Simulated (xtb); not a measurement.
# CH2O2S (SMILES OC(O)=S): GFN2-xTB

What is the vertical electron affinity of CH2O2S at GFN2-xTB? 

Program for the calculation: xtb 6.7.1 later snapshot.

9 further runs of the same task are left out: 9 set aside as unsound or not needed.

## Step 1: The molecule

CH2O2S has 6 atoms, charge 0, and is taken as a singlet. As SMILES, `OC(O)=S`. The shape is that of a GFN2-xTB optimisation. This is one conformer, not always the lowest.

Bond lengths: O1–C2 1.338 Å, C2–O3 1.318 Å, C2–S4 1.621 Å, O1–H5 0.968 Å, O3–H6 0.971 Å. Angles: O1–C2–O3 113.3°, O1–C2–S4 123.5°, O3–C2–S4 123.2°, C2–O1–H5 111.1°, C2–O3–H6 111.1°.

## Step 2: Energy and forces at GFN2-xTB

struc.xyz

```xyz
6

O      0.76031000     0.49821000    -0.52779000
C     -0.30819000    -0.11316000    -0.00300000
O     -0.11189000    -0.54284000     1.22774000
S     -1.70723000    -0.30794000    -0.79892000
H      0.58092000     0.79970000    -1.42997000
H      0.78609000    -0.33396000     1.53195000
```

Command:

```console
xtb struc.xyz --grad | tee out.txt
```

Standard output:

```text
* xtb version 6.7.1
[...]
          :  # basis functions                  24          :
[...]
          :  # electrons                        24          :
[...]
          :  Hamiltonian                  GFN2-xTB          :
[...]
          :  net charge                          0          :
          :  unpaired electrons                  0          :
[...]
   *** convergence criteria satisfied after 11 iterations ***
[...]
         ::                     SUMMARY                     ::
         :::::::::::::::::::::::::::::::::::::::::::::::::::::
         :: total energy             -14.531868335863 Eh    ::
         :: gradient norm              0.000255791813 Eh/a0 ::
         :: HOMO-LUMO gap              2.601768927180 eV    ::
         ::.................................................::
         :: SCC energy               -14.618992573497 Eh    ::
         :: -> isotropic ES            0.044539442840 Eh    ::
         :: -> anisotropic ES          0.001079340778 Eh    ::
         :: -> anisotropic XC         -0.000559902976 Eh    ::
         :: -> dispersion             -0.002662843974 Eh    ::
         :: repulsion energy           0.087124237634 Eh    ::
         :: add. restraining           0.000000000000 Eh    ::
         :: total charge               0.000000000000 e     ::
         :::::::::::::::::::::::::::::::::::::::::::::::::::::
[...]
        12        2.0000           -0.3746499             -10.1947 (HOMO)
        13                         -0.2790366              -7.5930 (LUMO)
[...]
     #   Z          covCN         q      C6AA      α(0)
     1   8          1.679    -0.374    20.349     6.090
     2   6          2.685     0.348    21.097     7.517
     3   8          1.685    -0.329    19.516     5.964
     4  16          1.023    -0.332   153.508    20.955
     5   1          0.805     0.344     0.602     1.219
     6   1          0.804     0.344     0.603     1.220
[...]
     #   Z sym  total        # sym  WBO       # sym  WBO       # sym  WBO
 ---------------------------------------------------------------------------
     1   8      2.194 --     2      1.132     5      0.860     4      0.139
     2   6      3.917 --     4      1.603     3      1.181     1      1.132
     3   8      2.242 --     2      1.181     6      0.854     4      0.132
     4  16      1.898 --     2      1.603     1      0.139     3      0.132
     5   1      0.882 --     1      0.860
     6   1      0.882 --     3      0.854
 ---------------------------------------------------------------------------
[...]
molecular dipole:
                 x           y           z       tot (Debye)
 q only:        1.289       0.407       0.174
   full:        1.570       0.487       0.233       4.220
molecular quadrupole (traceless):
[...]
          | TOTAL ENERGY              -14.531868335863 Eh   |
          | GRADIENT NORM               0.000255791813 Eh/α |
          | HOMO-LUMO GAP               2.601768927180 eV   |
           -------------------------------------------------
[...]
```

Standard error:

```text
normal termination of xtb
```

It took 0.022 s on 1 thread of Arm Neoverse V1, shared host.

## Step 3: The doublet anion

coord

```
$coord angs
     0.7603100     0.4982100    -0.5277900  O
    -0.3081900    -0.1131600    -0.0030000  C
    -0.1118900    -0.5428400     1.2277400  O
    -1.7072300    -0.3079400    -0.7989200  S
     0.5809200     0.7997000    -1.4299700  H
     0.7860900    -0.3339600     1.5319500  H
$end
```

Command:

```console
xtb coord --grad --chrg -1 -u 1 --gfn2 --json --parallel 1 > out.txt 2> xtb.err
```

Standard output:

```text
* xtb version 6.7.1
[...]
          :  # basis functions                  24          :
[...]
          :  # electrons                        25          :
[...]
          :  Hamiltonian                  GFN2-xTB          :
[...]
          :  net charge                         -1          :
          :  unpaired electrons                  1          :
[...]
   *** convergence criteria satisfied after 11 iterations ***
[...]
         ::                     SUMMARY                     ::
         :::::::::::::::::::::::::::::::::::::::::::::::::::::
         :: total energy             -14.674160757127 Eh    ::
         :: gradient norm              0.134699844736 Eh/a0 ::
         :: HOMO-LUMO gap              2.587875965174 eV    ::
         ::.................................................::
         :: SCC energy               -14.761284994761 Eh    ::
         :: -> isotropic ES            0.184286414678 Eh    ::
         :: -> anisotropic ES         -0.009563193583 Eh    ::
         :: -> anisotropic XC         -0.002494934846 Eh    ::
         :: -> dispersion             -0.003058496709 Eh    ::
         :: repulsion energy           0.087124237634 Eh    ::
         :: add. restraining           0.000000000000 Eh    ::
         :: total charge              -1.000000000000 e     ::
         :::::::::::::::::::::::::::::::::::::::::::::::::::::
[...]
        13        1.0000           -0.0035731              -0.0972 (HOMO)
        14                          0.0915296               2.4906 (LUMO)
[...]
     #   Z          covCN         q      C6AA      α(0)
     1   8          1.679    -0.493    22.734     6.437
     2   6          2.685     0.256    22.683     7.794
     3   8          1.685    -0.451    21.843     6.310
     4  16          1.023    -0.844   179.407    22.654
     5   1          0.805     0.273     0.809     1.412
     6   1          0.804     0.258     0.863     1.459
[...]
     #   Z sym  total        # sym  WBO       # sym  WBO       # sym  WBO
 ---------------------------------------------------------------------------
     1   8      2.002 --     2      0.992     5      0.904
     2   6      3.441 --     4      1.419     3      1.028     1      0.992
     3   8      2.036 --     2      1.028     6      0.905
     4  16      1.576 --     2      1.419
     5   1      0.926 --     1      0.904
     6   1      0.933 --     3      0.905
 ---------------------------------------------------------------------------
[...]
molecular dipole:
                 x           y           z       tot (Debye)
 q only:        2.641       0.684       0.728
   full:        3.241       0.812       0.960       8.836
molecular quadrupole (traceless):
[...]
          | TOTAL ENERGY              -14.674160757127 Eh   |
          | GRADIENT NORM               0.134699844736 Eh/α |
          | HOMO-LUMO GAP               2.587875965174 eV   |
           -------------------------------------------------
[...]
```

Standard error:

```text
normal termination of xtb
```

It took 0.022 s on 1 thread of Arm Neoverse V1, shared host.

## Step 4: Results

At GFN2-xTB:

| quantity | value |
| --- | --- |
| singlet CH2O2S: total energy | -14.53187 Eh |
| singlet CH2O2S: dipole moment | 4.22 D |
| singlet CH2O2S: HOMO energy | -10.19 eV |
| singlet CH2O2S: LUMO energy | -7.59 eV |
| singlet CH2O2S: HOMO–LUMO gap | 2.60 eV |
| singlet CH2O2S: dispersion energy | -6.99 kJ/mol |
| singlet CH2O2S: largest force on an atom | 0.010 eV/Å |
| singlet CH2O2S: mean polarisability (D4 model) | 43.0 bohr³ |
| doublet anion: total energy | -14.67416 Eh |
| doublet anion: HOMO energy (partly filled) | -0.10 eV |
| doublet anion: LUMO energy | 2.49 eV |
| doublet anion: dispersion energy | -8.03 kJ/mol |
| doublet anion: largest force on an atom | 4.426 eV/Å |
| doublet anion: mean polarisability (D4 model) | 46.1 bohr³ |
| vertical electron affinity (to the doublet anion) | 3.872 eV |

At fixed nuclei the extra electron is bound by 3.87 eV (374 kJ/mol). A minimal valence basis can't be trusted even for the sign of an electron affinity. No empirical shift is applied, and without it xTB methods put this difference several eV too high. Mulliken charges (singlet CH2O2S) run from -0.37 on O1 to +0.35 on C2.
